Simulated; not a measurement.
**High-frequency dielectric constant of rock-salt MgS at several levels of theory**

No measured value is used here.

```tsv
level (code)	value	cell (Å³/atom)
LDA	5.58	16.87
PBE	(withheld)	17.88
PBEsol	5.53	17.39
r²SCAN	4.90	17.61
```

### Question
Some entries are withheld; supply them.

### Answer

- PBE, value: 5.41

Each level is taken at its own relaxed cell. Cutoffs and k meshes differ between the levels. The program's density-functional and Hartree–Fock values are scalar-relativistic unless marked +SOC, with PAW data made under PBE.
